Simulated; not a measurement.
Results of RPBE (plane waves, PAW) for chalcopyrite AgAlS2.

Settings: plane-wave cutoff 520 eV, 8×8×8 k mesh, Fermi–Dirac smearing 0.01 eV, no spin polarisation, scalar-relativistic PAW data made under PBE.

Computed at the level's own relaxed cell.

**Question.** What does this level give for the lattice constant a, bulk modulus B0, smallest direct gap on the k points sampled and equilibrium volume per atom?

**Answer.** 
lattice constant a: 5.836 Å
bulk modulus B0: 54.5 GPa
smallest direct gap on the k points sampled: 1.94 eV
equilibrium volume per atom: 22.52 Å³/atom

Note: the volume lies 8 % above that of the published cell; the bulk modulus comes from volumes at which shape and atoms were relaxed.

Spin–orbit coupling is not included.

Computed values are for the static lattice.

The program is a code for electronic structure.
